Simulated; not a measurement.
The input, for the program:

```yaml
crystal:
  periodic: [false, false, false]
  atoms:
    - {symbol: Hf, position_ang: [0.000000, 0.000000, 0.169211]}
    - {symbol: N, position_ang: [0.000000, 0.000000, -1.812192]}
    - {symbol: H, position_ang: [0.000000, -0.832054, -2.390843]}
    - {symbol: H, position_ang: [0.000000, 0.832054, -2.390843]}
basis:
  gaussian: {orbitals: def2-SVP}
magnetization: {spin_polarized: true, initial_magnetization: 3}
hamiltonian: {xc: {name: r2SCAN}}
```

```sh
$ dft run in.yaml --threads 1 --pin off --events-out ev --progress --plain --max-ram 2393MiB
```

Output:

```
602 factors; their error is unknown
mean field evaluation 1: about -2815.4266 eV, gradient 4.5e1 eV
mean field evaluation 2: about -2734.9354 eV, gradient 1.1e2 eV
mean field evaluation 4: about -2824.1393 eV, gradient 6.9e0 eV
mean field evaluation 8: about -2824.4364 eV, gradient 2.3e-1 eV
mean field evaluation 16: about -2824.4366 eV, gradient 3.0e-5 eV
mean field evaluation 32: about -2824.4756 eV, gradient 9.8e-6 eV
mean field evaluation 64: about -2823.8800 eV, gradient 5.3e-1 eV
mean field evaluation 96: about -2824.3535 eV, gradient 4.1e-1 eV
mean field evaluation 128: about -2824.4711 eV, gradient 7.1e-4 eV
mean field evaluation 160: about -2824.4708 eV, gradient 2.1e-2 eV
mean field evaluation 192: about -2824.4756 eV, gradient 9.7e-6 eV
mean field -2824.47557259 eV, -103.7975627944 hartree, gradient 9.7e-6 eV, S^2 3.756809; 16 other end points of the search recorded, 0 dependent functions left out
reference -2824.47560297 eV, -103.7975639107 hartree; 12, 9 occupied and 44, 47 virtual orbitals, 602 factors
Total energy: -2824.47560297 eV, -103.7975639107 hartree
```

Ran on 1 thread of Arm Neoverse V1, shared host: 90 s wall, 0.18 GiB peak host memory.
